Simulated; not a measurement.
The input, for the program:

```yaml
crystal:
  periodic: [false, false, false]
  atoms:
    - {symbol: Al, position_ang: [0.000000, 0.000000, 3.015043]}
    - {symbol: Na, position_ang: [0.000000, 0.000000, -4.004293]}
    - {symbol: H, position_ang: [0.000000, 3.168726, 5.311459]}
    - {symbol: H, position_ang: [0.000000, -3.168726, 5.311459]}
basis:
  gaussian: {orbitals: def2-mTZVP}
magnetization: {spin_polarized: true, initial_magnetization: 0}
correlation: {method: ccsd, electrons: all}
accuracy: high
scf: {lower_state_search: off}
```

```sh
$ dft run in.yaml --threads 1 --pin off --events-out ev --progress --plain --max-ram 2393MiB
```

The program prints:

```
these checks for a lower state are left out or cut short: stability, starts, cluster_reference, orbital_swaps, neighbouring_geometries, increment
684 factors; integrals over basis functions are off by at most 3.8e-9 eV
mean field evaluation 1: about -11006.1071 eV, gradient 9.8e0 eV
mean field evaluation 2: about -11006.1114 eV, gradient 9.9e0 eV
mean field evaluation 4: about -11007.6093 eV, gradient 5.6e0 eV
mean field evaluation 8: about -11008.3518 eV, gradient 1.1e0 eV
mean field evaluation 16: about -11008.5841 eV, gradient 1.6e-3 eV
mean field -11008.58410282 eV, -404.5580038923 hartree, gradient 1.3e-8 eV, S^2 0.000000; 0 other end points of the search recorded, 0 dependent functions left out
reference -11008.58410282 eV, -404.5580038923 hartree; 13, 13 occupied and 29, 29 virtual orbitals, 684 factors
second order -6.67122914 eV of doubles, -0.00000000 eV of singles
cycle   1  -6.60607352 eV  change   -6.9e-1 eV  update   3.1e-1
cycle   2  -7.38388896 eV  change   -7.8e-1 eV  update   2.7e-1
cycle   3  -7.50520405 eV  change   -1.2e-1 eV  update   3.2e-1
cycle   4  -8.14012158 eV  change   -6.3e-1 eV  update   3.1e-1
cycle   5  -7.89749631 eV  change    2.4e-1 eV  update   3.6e-1
...
cycle  63  -10.10687919 eV  change   -5.7e-8 eV  update   2.8e-8
cycle  64  -10.10687924 eV  change   -4.9e-8 eV  update   1.6e-8
cycle  65  -10.10687928 eV  change   -4.2e-8 eV  update   1.1e-8
cycle  66  -10.10687931 eV  change   -2.8e-8 eV  update   7.7e-9
cycle  67  -10.10687933 eV  change   -2.1e-8 eV  update   5.3e-9
cycle  68  -10.10687933 eV  change    4.7e-9 eV  update   3.0e-9
cycle  69  -10.10687932 eV  change    5.1e-9 eV  update   2.0e-9
cycle  70  -10.10687932 eV  change    2.5e-9 eV  update   1.4e-9
cycle  71  -10.10687932 eV  change    2.8e-9 eV  update  8.8e-10
cycle  72  -10.10687932 eV  change  -5.1e-10 eV  update  5.6e-10
WARN: these amplitudes may be one of several solutions (largest doubles amplitude 1.76, level shift 4.11 eV)
Total energy: -11018.69098214 eV, -404.9294248566 hartree
Checks for a lower state left out: stability, starts, cluster_reference, orbital_swaps, neighbouring_geometries, increment
```

The T1 diagnostic is 0.210, too large for the energy to be relied on.

Ran on 1 thread of Arm Neoverse N1, shared host: 15 s wall, 0.16 GiB peak host memory.
